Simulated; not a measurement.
P–Ge–SH, singlet in cc-pVDZ: errors against RCCSDT(Q)

Geometry: displaced at random from a stationary point.

| atom | x (Å) | y (Å) | z (Å) |
| --- | --- | --- | --- |
| P | 0.0023 | -0.2990 | 2.6485 |
| Ge | 0.0015 | -0.3011 | 0.6314 |
| S | 0.0495 | -0.3381 | -1.5866 |
| H | -0.0533 | 0.9383 | -1.6933 |

Basis cc-pVDZ. Correlated methods freeze the noble-gas cores and the filled d shells of p-block atoms, which leaves 16 electrons in 44 orbitals. Prefix R: restricted or restricted open-shell reference; prefix U: unrestricted. No spin–orbit coupling is included, and no scalar relativity.

Full CI isn't at hand for all of this; RCCSDT(Q) serves as the reference, and is uncertain by about the last step of the cluster series. The frozen core follows each run's orbitals, which can shift R against U totals by a few meV for light atoms and by up to 0.1 eV past Ca.

* UHF ⟨S²⟩: 0.635
* T1 diagnostic (RCCSD): 0.0196
* largest doubles amplitude (RCCSD): 0.105

```tsv
level	E − E(RHF) (eV)
RMP2	-9.1955
RCCSD	-9.9489
RCCSD(T)	-10.4687
```

(1) Estimate how far RCCSDT(Q) in cc-pVDZ lies from RCCSD(T). The table doesn't fix it; the size of (T) and the diagnostics are the guide.

(1) RCCSDT(Q) in cc-pVDZ lies 88 meV below RCCSD(T), which is 17 % of the (T) step (-520 meV). RHF is unstable towards spin polarisation, but (T) still catches most of what CCSD lacks. The miss exceeds 1 kcal/mol.

The other levels:

```csv
level,E − E(RCCSDT(Q)) (meV),share of correlation (%),wall time
BCCD(T),85,99.19,9.6 s
RCCSDT,60,99.43,–
```

The correlation energy at RCCSDT(Q), counted from RHF, is -10.556 eV. That run took 1.9 min on 1 thread of Intel Xeon, shared host.

Run but not shown, since their state or frozen core can't be matched to the reference's or they repeat it: UHF, UMP2, UCCSD, UCCSD(T), UCCSDT, UCCSDT(Q).

Times hold each run's SCF and search for its determinant on a shared host, so for small cases they say little of a method's own cost; they ran on 1 thread of Intel Xeon.
